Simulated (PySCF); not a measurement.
Compound: C3H4F (doublet state).
Geometry (GFN2-xTB, Å), atoms numbered from 1 in this order:
```
atom  x, y, z in Å
C1     1.3726   -0.2389    0.4765
C2     0.0888   -0.3548    0.4360
C3    -1.1112    0.0938   -0.2402
F4    -0.8420    1.0268   -1.2513
H5     1.9816   -0.7894    1.1785
H6     1.9383    0.4174   -0.1878
H7    -1.6227   -0.7410   -0.7337
H8    -1.7965    0.5956    0.4531
```

The hyperfine couplings belong to this conformer and change with its torsions.

The species is `C=[C]CF` [radical].

Computed, not measured: PySCF 2.14.0, UKS B3LYP, pcH-1 on C F H, non-relativistic, mean-field spin-orbit, GIAO. Isolated species at its GFN2-xTB geometry (one conformer only). The geometry wasn't refined by DFT: couplings that depend on bond lengths, twists or pyramidal angles can differ widely from those at the functional's own minimum. The SCF solution wasn't tested for stability.

(1) The isotropic 13C couplings are +248.0, +69.4, -21.8 MHz. Assign them to C1; C2; C3.

(2) The isotropic 1H couplings, averaged over equivalent nuclei, are +187.5, +129.5, +10.3 MHz. Assign them to H5; H6; H7/H8.

Answers

(1) 
```
site  a_iso (MHz)  ρ(0) (bohr⁻³)                 position  distance from C2 (Å)  spin population  largest |T| (MHz)
  C1        -21.8        -0.0193           1 bond from C2                  1.29            -0.16               17.6
  C2       +248.0        +0.2206  largest spin population                  0.00            +0.98              141.7
  C3        +69.4        +0.0617           1 bond from C2                  1.45            -0.01                7.6
```

(2) 
```tsv
site	a_iso (MHz)	ρ(0) (bohr⁻³)	position	distance from C2 (Å)	bound to	spin population there	largest |T| (MHz)
H5	+129.5	+0.0290	2 bonds from C2, on C1 of spin population -0.16	2.08	C1	-0.16	11.4
H6	+187.5	+0.0420	2 bonds from C2, on C1 of spin population -0.16	2.10	C1	-0.16	6.7
H7/H8	+10.3	+0.0023	2 bonds from C2	2.11	C3	-0.01	11.8
```

ρ(0) is the spin density at the nucleus and T the dipolar tensor; entries for several nuclei are means. Largest spin populations (Mulliken): C2 (+0.98), C1 (-0.16) and H6 (+0.09). No atom but C2 exceeds +0.15. The positive populations add up to 1.17 and the negative ones to -0.17, together 2S = 1.

β density exceeds α density at some nuclei, such as C1 (-0.0193), spin density in bohr⁻³. In a single determinant that takes different orbitals for the two spins, that is spin polarisation.

Means are taken over nuclei equivalent by connectivity, which assumes that they swap fast.

Timing: the PySCF run behind this (8 atoms in its input) took 9.5 s (wall time) on one thread of Arm Neoverse V2, with a peak memory of 0.47 GiB. The host was shared with other jobs.
